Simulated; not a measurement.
Ideal-gas functions of AlFH2S, SMILES `[F][AlH][SH]` at 600 K and 1 bar, from a frequency run at PBE0-D4/def2-TZVP.

Molar mass 80.06 g/mol, point group Cs (symmetry number 1), electronic degeneracy 1, moments of inertia 21.282, 141.553, 162.836 u Å². Harmonic wavenumbers (cm⁻¹, unscaled): 185, 274, 471, 483, 632, 686, 855, 1987, 2704.

Use S(trans) = R[1.5 ln M + 2.5 ln T − 1.1517]; rotational temperatures θ = 24.2544 K / I; S(rot) = R[ln(√π/σ · √(T³/θAθBθC)) + 1.5]; for each mode x = 1.438777 ν̃/T, S = R[x/(eˣ − 1) − ln(1 − e⁻ˣ)] and H = RT x/(eˣ − 1); 1 cm⁻¹ = 0.0119627 kJ/mol; R = 8.31446 J/(mol·K).

**Question.** By hand: the entropy, in J/(mol·K).

**Answer.** Translation 178.1. Rotation: θ = 1.1397, 0.1713, 0.1489 K, giving 111.7. Vibration, mode by mode: 15.14, 11.95, 7.73, 7.54, 5.61, 5.05, 3.66, 0.41, 0.10, in all 57.2. Electronic 0.0. Sum 347.0 J/(mol·K).

**Question.** By hand: H − E and G − E in kJ/mol, counted from the electronic energy.

**Answer.** Zero-point energy ½ × 8277 × 0.0119627 = 49.5; thermal vibration 18.7; translation, rotation and pV give 4 RT = 20.0. H − E = 88.2 kJ/mol, and G − E = 88.2 − 600 × 347.0/1000 = -120.0 kJ/mol.

Vibration gives 16 % of the entropy. The sum counts one conformer and one mirror image; others add a mixing term.

Wall times of runs on this molecule (5 atoms): PBE0-D4/def2-TZVP relaxation, 21 s; PBE0-D4/def2-TZVP vibrational analysis, 23 s. They ran on 2 threads (processor not recorded). The program was a development build.
